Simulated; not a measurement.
# Scan of HAlMg, singlet

Starting geometry (PBE0/def2-TZVP stationary point for this spin, not checked as a minimum):

```yaml
atoms:
  - { symbol: Al, position_ang: [0.0000, -0.0563, 1.3575] }
  - { symbol: Mg, position_ang: [0.0000, 0.0005, -1.5347] }
  - { symbol: H, position_ang: [0.0000, 1.4949, 0.6687] }
```

From there Mg2 moves along the line of the two atoms named below, all else staying in place; atoms are numbered as listed. Energies are in kcal/mol, counted from the starting geometry at the same level.

Basis 6-31G. Only valence electrons are correlated (noble-gas cores frozen). R marks a restricted (for open shells ROHF) determinant. Active spaces: valence = (6e, 9o) chosen from the atoms' valence shells. The metal's outer-core shells are frozen, which leaves out core–valence correlation.

Runs in a small pair space aren't shown, since their orbitals change along the scan.

Full CI is exact within this basis and frozen core; it isn't the basis-set limit.

| distance Al1-Mg2 (Å) | full CI | unpaired electrons (full CI) | error RMP2 | error RCCSD(T) | error RCCSDT | error RCCSDTQ | error CASSCF (valence space) | error MRCISD (valence space) |
| --- | --- | --- | --- | --- | --- | --- | --- | --- |
| 2.259 | 26.4 | 0.27 | -0.1 | 0.2 | 0.1 | 0.0 | 0.3 | 0.0 |
| 2.603 | 5.6 | 0.23 | -0.1 | 0.1 | 0.0 | 0.0 | 0.2 | 0.0 |
| 2.893 | 0.0 | 0.20 | 0.0 | 0.0 | 0.0 | 0.0 | 0.0 | 0.0 |
| 3.136 | -1.6 | 0.19 | 0.1 | -0.1 | 0.0 | 0.0 | -0.3 | 0.0 |
| 3.462 | -2.5 | 0.17 | 0.2 | -0.2 | 0.0 | 0.0 | -0.9 | 0.0 |
| 4.086 | -2.9 | 0.17 | 0.5 | -0.3 | -0.1 | 0.0 | -1.5 | 0.0 |
| 4.646 | -2.9 | 0.17 | 0.6 | -0.3 | -0.1 | 0.0 | -1.8 | -0.1 |
| 5.293 | -2.7 | 0.17 | 0.6 | -0.3 | -0.1 | 0.0 | -2.0 | -0.1 |
| 6.253 | -2.5 | 0.17 | 0.6 | -0.3 | -0.1 | 0.0 | -2.1 | -0.1 |
| 7.697 | -2.4 | 0.17 | 0.7 | -0.3 | -0.1 | 0.0 | -2.2 | -0.1 |
| 9.666 | -2.4 | 0.17 | 0.7 | -0.3 | -0.1 | 0.0 | -2.2 | -0.1 |

Unpaired electrons are Σ n²(2−n)² over natural occupations. Errors are those of relative energies. In total energy the starting point itself misses full CI by: RMP2 19.4, RCCSD(T) 0.4, RCCSDT 0.1, RCCSDTQ 0.0, CASSCF (valence space) 8.1, MRCISD (valence space) 0.3 kcal/mol.

Spread of the error over the points with a reference, to 9.666 Å (largest less smallest): RCCSDTQ 0.0, MRCISD (valence space) 0.1, RCCSDT 0.2, RCCSD(T) 0.5, RMP2 0.8, CASSCF (valence space) 2.5 kcal/mol.

Time and hardware: 251 timed runs behind this (inputs of 3 atoms) took 0.24 to 18 s of wall time each (median 0.78 s), on one thread of Intel Xeon Platinum 8488C. For example: CCSD(T)/6-31G (16 runs), 0.24 to 2.6 s each; PBE/6-31G (11 runs), 0.36 to 2.6 s each; PBE0/6-31G (16 runs), 0.39 to 2 s each; CCSDT(Q)/6-31G (16 runs), 0.51 to 4.3 s each; CCSDTQ/6-31G (16 runs), 1.4 to 18 s each. Launch command: `dft run in.yaml --threads 1 --pin off --events-out ev --progress --plain --max-ram 2393MiB`. Each time covers all that its run computed. The hosts were shared with other jobs. The program was a development build.
